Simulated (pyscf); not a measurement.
**Four-centre exchange: H₃C–CH₂–NH₂ (SMILES CCN) + H₂ (SMILES [H][H]) -> CH₄ (SMILES C) + H₃C–NH₂ (SMILES CN)**

Gas phase, singlet surface, charge 0. Bonds broken: C1–C2, H11–H12. Bonds formed: C1–H11, C2–H12. Optimised with ωB97X-D3(BJ)/def2-SVP in PySCF.

Transition state (Å):

```xyz
12

C      0.7702    -0.6969     0.4900
C     -0.6243     1.3176    -0.2192
N     -1.8246     1.8860    -0.0702
H      1.0074    -1.5364    -0.1842
H     -0.1713    -0.9245     1.0123
H      1.5727    -0.6032     1.2403
H      0.1672     1.5986     0.4604
H     -0.4778     0.6303    -1.0399
H     -2.5920     1.6718    -0.6948
H     -2.0051     2.5531     0.6697
H      1.2098     0.3803    -0.4023
H      1.3152     1.1760    -0.9616
```

One imaginary mode, 1047i cm⁻¹; descent along it reached the two sides named.

```json
[
 {"bond": "C1–C2", "change": "breaks", "reactant side (Å)": "1.535", "saddle": "2.551", "product side": "4.6"},
 {"bond": "H11–H12", "change": "breaks", "reactant side (Å)": "0.760", "saddle": "0.978", "product side": "3.2"},
 {"bond": "C1–H11", "change": "forms", "reactant side (Å)": "3.2", "saddle": "1.466", "product side": "1.099"},
 {"bond": "C2–H12", "change": "forms", "reactant side (Å)": "3.5", "saddle": "2.082", "product side": "1.106"}
]
```

Electronic energies relative to the separated reactants (eV):

| level | barrier | reaction energy | reverse barrier |
|---|---|---|---|
| ωB97X-D3(BJ)/def2-TZVP | 4.45 | -0.62 | 5.06 |
| PBE/def2-TZVP | 3.63 | -0.64 | 4.26 |
| r²SCAN/def2-TZVP | 3.88 | -0.63 | 4.51 |
| B3LYP-D3(BJ)/def2-TZVP | 3.95 | -0.65 | 4.60 |
| PBE0-D3(BJ)/def2-TZVP | 4.05 | -0.63 | 4.68 |
| M06-2X/def2-TZVP | 4.41 | -0.60 | 5.01 |
| ωB97M-D3(BJ)/def2-TZVP | 4.27 | -0.64 | 4.91 |
| HF/def2-TZVP | 5.25 | -0.80 | 6.06 |

With ωB97M-D3(BJ)/def2-TZVP energies and thermal terms (ideal gas, 1 atm, RRHO with modes under 100 cm⁻¹ raised to 100, one conformer, R ln 2 for chiral ones without a mode under 150 cm⁻¹), in eV:

```tsv
T (K)	ΔH‡	ΔG‡	ΔH	ΔG
298	4.19	4.50	-0.49	-0.57
600	4.19	4.82	-0.54	-0.63
900	4.21	5.13	-0.59	-0.66
1200	4.23	5.43	-0.62	-0.68
```

From the product side, CH₃• + NH₂• + CH₄ lies, by one bond made or cut, 0.90 eV under this saddle at ωB97M-D3(BJ)/def2-TZVP. The same reactants have a lower exit, to CH₃• + •H₂C–NH₂ + H₂ (no saddle counted: cutting one bond costs +3.83 eV at ωB97M-D3(BJ)/def2-TZVP, against +4.27 eV here). This is the saddle that the search found; another between the same sides may lie lower.
